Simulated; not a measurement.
The input, for the program:

```yaml
crystal:
  periodic: [false, false, false]
  atoms:
    - {symbol: B, position_ang: [0.000000, 0.000000, 1.804267]}
    - {symbol: C, position_ang: [0.000000, 0.000000, -0.366733]}
    - {symbol: H, position_ang: [0.000000, 0.000000, -1.437535]}
basis:
  gaussian: {orbitals: cc-pVDZ}
magnetization: {spin_polarized: false, initial_magnetization: 2}
correlation: {method: ccsdt_q, electrons: outside_noble_gas}
```

```sh
$ dft run in.yaml --threads 1 --pin off --events-out ev --progress --plain --max-ram 2393MiB
```

Log:

```
576 factors; integrals over basis functions are off by at most 1.5e-7 eV
mean field evaluation 1: about -1709.1296 eV, gradient 1.3e1 eV
mean field evaluation 2: about -1709.1298 eV, gradient 1.3e1 eV
mean field evaluation 4: about -1710.0257 eV, gradient 4.8e0 eV
mean field evaluation 8: about -1710.2212 eV, gradient 2.2e-1 eV
mean field evaluation 16: about -1710.1731 eV, gradient 2.1e0 eV
mean field evaluation 32: about -1708.2963 eV, gradient 4.1e-2 eV
mean field evaluation 64: about -1706.4654 eV, gradient 2.7e-2 eV
mean field evaluation 96: about -1706.4654 eV, gradient 2.8e-3 eV
mean field evaluation 128: about -1708.2954 eV, gradient 2.2e-2 eV
mean field evaluation 160: about -1706.4645 eV, gradient 2.0e-1 eV
...
cycle  13  -5.62837624 eV  change   -1.5e-6 eV  update   6.5e-5
cycle  14  -5.62845789 eV  change   -8.2e-5 eV  update   4.4e-5
cycle  15  -5.62849806 eV  change   -4.0e-5 eV  update   2.3e-5
cycle  16  -5.62849619 eV  change    1.9e-6 eV  update   1.4e-5
cycle  17  -5.62848784 eV  change    8.4e-6 eV  update   8.2e-6
cycle  18  -5.62848768 eV  change    1.6e-7 eV  update   3.9e-6
cycle  19  -5.62848868 eV  change   -1.0e-6 eV  update   2.2e-6
cycle  20  -5.62849048 eV  change   -1.8e-6 eV  update   1.2e-6
cycle  21  -5.62849159 eV  change   -1.1e-6 eV  update   6.8e-7
cycle  22  -5.62849131 eV  change    2.8e-7 eV  update   3.6e-7
perturbative correction -0.01757344 eV, -0.0006458122 hartree
Total energy: -1715.86767350 eV, -63.0569739441 hartree
```

Ran on 1 thread of Arm Neoverse V2, shared host: 6 s wall, 0.15 GiB peak host memory.
